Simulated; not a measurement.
Reaction (substitution at a C–C bond): `CC(C)C(C)C(C)C` + HCl → `CC(C)Cl` + `CCC(C)C`

Isolated molecules relaxed with PBE0-D4/def2-TZVP; ΔE leaves out vibrations. CBS: MP2 limit from def2 TZ/QZ plus the TZ coupled-cluster correction, frozen cores. This one scheme is used for every species. Functionals use def2-TZVPP. Each species was taken in one conformer, which may not be the lowest.

```json
{"level": "PBE-D4", "ΔE (kJ/mol)": "-11.1"}
{"level": "HF/def2-SVP", "ΔE (kJ/mol)": "-24.9"}
{"level": "MP2/def2-TZVPP", "ΔE (kJ/mol)": "4.0"}
{"level": "SCS-MP2/def2-QZVPP", "ΔE (kJ/mol)": "-5.9"}
```

What does CCSD(T)/CBS give? (Estimate.)

The calculation gave: -1.9 kJ/mol. The listed levels differ from it by -9.2, -23.0, 5.9, -4.0 kJ/mol.

Largest T1 diagnostic among the species: 0.009.

From PBE to PBE0 (25 % exact exchange), in def2-TZVPP and without D4, ΔE moves by +4.2 kJ/mol. At CCSD(T), def2-SVP lies +9.4 kJ/mol from the extrapolated value and def2-TZVPP +4.3 kJ/mol. The D4 term adds +18.9 kJ/mol with B3LYP and +11.7 kJ/mol with PBE0; it sums over pairs of atoms, weighted by their polarisabilities, and B3LYP, whose exchange is more repulsive, gets the larger term.

B3LYP here is the variant with VWN-RPA as its local correlation; programs differ in this.

CCSD(T)/CBS has its own doubt, a few kJ/mol and more with outer-core shells, so smaller differences from it don't rank the levels.

Wall-clock times of runs on species here (2 to 11 atoms): CCSD(T)/def2-QZVPP single point, 0.95 s; PBE0-D4/def2-TZVP vibrational analysis (2 runs), 1.5 s to 3.4 min each. They ran on 2 threads of Arm Neoverse V1 (where recorded). Some hosts were shared, so the times are rough. The program was a development build.
